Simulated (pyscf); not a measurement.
cyclic H₄N₂Si (SMILES N1N[SiH2]1) + hydrogen (H₂) → H₂N–NH–SiH₃, a concerted two-bond exchange (singlet surface; N–Si, H–H broken, H–N, H–Si formed). Single points on ωB97X-D3(BJ)/def2-SVP structures (PySCF, gas phase). Energies in eV from the separated reactants.

Small-basis levels: PySCF, no dispersion term, spherical d functions. AM1 to PM7: differences of heats of formation from MOPAC, which are fitted to 298 K values and so differ in kind from electronic energies by zero-point and thermal terms. Cost: rough CPU time at the saddle relative to B3LYP/6-31G*, from one job on a shared machine.

```
level                   barrier  reaction energy        cost
----------------------  -------  ---------------  ----------
HF/3-21G                   2.08            -2.36        0.06
PBE/6-31G*                 1.39            -1.53           1
B3LYP/STO-3G               2.45            -1.52         0.6
B3LYP/LANL2DZ              1.55            -2.30         0.8
B3LYP/6-31G*               1.68            -1.64           1
B3LYP/6-311+G**            1.56            -1.71           2
PBE/def2-SVP               1.11            -1.73           2
B3LYP/def2-SVP             1.39            -1.85           1
PM6                        0.99            -0.75           –
ωB97M-D3(BJ)/def2-TZVP     1.50            -1.61           –
```

Against the last row the barrier runs from -0.51 (PM6) to +0.95 eV (B3LYP/STO-3G). ωB97M-D3(BJ)/def2-TZVP has limits of its own. At the saddle there is also a short H–Si contact that neither side keeps. cyclic H₄N₂Si (SMILES N1N[SiH2]1) lies 2.73 eV over its isomer H₂N–Si:–NH₂ [singlet] (electronic energy, ωB97M-D3(BJ)/def2-TZVP). H₂N–NH–SiH₃ lies 2.49 eV over its isomer H₂N–SiH₂–NH₂ (electronic energy, ωB97M-D3(BJ)/def2-TZVP). This is the saddle that the search found; another between the same sides may lie lower.
